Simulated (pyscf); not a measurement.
# Exchange by Cl–Cl elimination at gold: Cl–Au (SMILES [Cl][Au]) + HCl (SMILES Cl) → AuH (SMILES [AuH]) + Cl–Cl (SMILES ClCl)

Gas phase, singlet surface, charge 0. Bonds broken: Au1–Cl2, Cl3–H4. Bonds formed: Au1–H4, Cl2–Cl3. Optimised with ωB97X-D3(BJ)/def2-SVP in PySCF. MP2 and CC: frozen core, UHF for open shells. ΔMP2 is the change of the MP2 total energy from the triple- to the quadruple-zeta basis.

Transition state (Å):

```xyz
4

Au    -0.4548     0.6190    -0.3492
Cl     1.5691     1.2483    -1.4420
Cl     1.8751    -0.1562     0.4540
H     -1.7891     0.1964     0.3805
```

This is no four-centre saddle: H–Cl is already fully broken, H and both Cl atoms sit on Au, and the Cl–Cl bond is forming. One imaginary mode, 247i cm⁻¹; descent along it reached the two sides named, in the forms told below.

| bond | change | reactant side (Å) | saddle | product side |
|---|---|---|---|---|
| Au1–Cl2 | breaks | 2.251 | 2.385 | 2.533 |
| Cl3–H4 | breaks | 1.291 | 3.7 | 5.0 |
| Au1–H4 | forms | 2.9 | 1.578 | 1.565 |
| Cl2–Cl3 | forms | 4.7 | 2.379 | 2.029 |

Electronic energies relative to the separated reactants (eV):

```json
[
 {"level": "ωB97X-D3(BJ)/def2-TZVP", "barrier": "2.30", "reaction energy": "+2.09", "reverse barrier": "0.21"},
 {"level": "PBE/def2-TZVP", "barrier": "1.46", "reaction energy": "+1.59", "reverse barrier": "-0.13"},
 {"level": "r²SCAN/def2-TZVP", "barrier": "1.58", "reaction energy": "+1.76", "reverse barrier": "-0.18"},
 {"level": "B3LYP-D3(BJ)/def2-TZVP", "barrier": "1.89", "reaction energy": "+1.77", "reverse barrier": "0.12"},
 {"level": "PBE0-D3(BJ)/def2-TZVP", "barrier": "1.98", "reaction energy": "+1.83", "reverse barrier": "0.15"},
 {"level": "M06-2X/def2-TZVP", "barrier": "2.54", "reaction energy": "+1.94", "reverse barrier": "0.60"},
 {"level": "ωB97M-D3(BJ)/def2-TZVP", "barrier": "2.43", "reaction energy": "+1.95", "reverse barrier": "0.47"},
 {"level": "HF/def2-TZVP", "barrier": "4.05", "reaction energy": "+2.51", "reverse barrier": "1.55"},
 {"level": "MP2/def2-QZVPP", "barrier": "1.77", "reaction energy": "+1.82", "reverse barrier": "-0.05"},
 {"level": "CCSD/def2-TZVPP", "barrier": "2.57", "reaction energy": "+1.93", "reverse barrier": "0.64"},
 {"level": "CCSD(T)/def2-TZVPP", "barrier": "2.13", "reaction energy": "+1.86", "reverse barrier": "0.28"},
 {"level": "CCSD(T)/def2-TZVPP + ΔMP2(QZVPP)", "barrier": "2.05", "reaction energy": "+1.83", "reverse barrier": "0.22"}
]
```

With CCSD(T)/def2-TZVPP + ΔMP2(QZVPP) energies and thermal terms (ideal gas, 1 atm, RRHO with modes under 100 cm⁻¹ raised to 100, one conformer, R ln 2 for chiral ones without a mode under 150 cm⁻¹), in eV:

```tsv
T (K)	ΔH‡	ΔG‡	ΔH	ΔG
298	2.03	2.42	+1.79	+1.80
600	2.01	2.83	+1.79	+1.82
900	2.01	3.24	+1.79	+1.83
1200	2.01	3.65	+1.79	+1.85
```

On the reactant side the descent ends in an adduct with a Au–Cl contact, 1.07 eV under the separated species and 3.36 eV under the saddle at ωB97X-D3(BJ)/def2-TZVP. On the product side the descent ends in an adduct with a Au–Cl contact, 0.65 eV under the separated species and 0.86 eV under the saddle at ωB97X-D3(BJ)/def2-TZVP. At PBE, r²SCAN, MP2 the saddle lies under the separated products, which points to a path from their complex (located at ωB97X-D3(BJ) alone), and parting the products costs more than the saddle. What is counted as broken (Au–Cl) persists as a longer contact in the product adduct; parting that adduct is a step of its own. One saddle was located; it need not be the lowest between these sides. The saddle's closed-shell reference is unstable to symmetry breaking, while those of the four separate species are stable; treat the barriers with care at every level. The CCSD(T) − MP2 part came from the unnamed code, without density fitting, on the same reference. The frozen core leaves the outer d or s,p core shells of the metals and heavy elements correlated in the MP2 and CC values, and def2-TZVPP describes them poorly, which can shift differences by a few kcal/mol. Elements past Kr carry the def2 core potentials, without spin-orbit coupling.
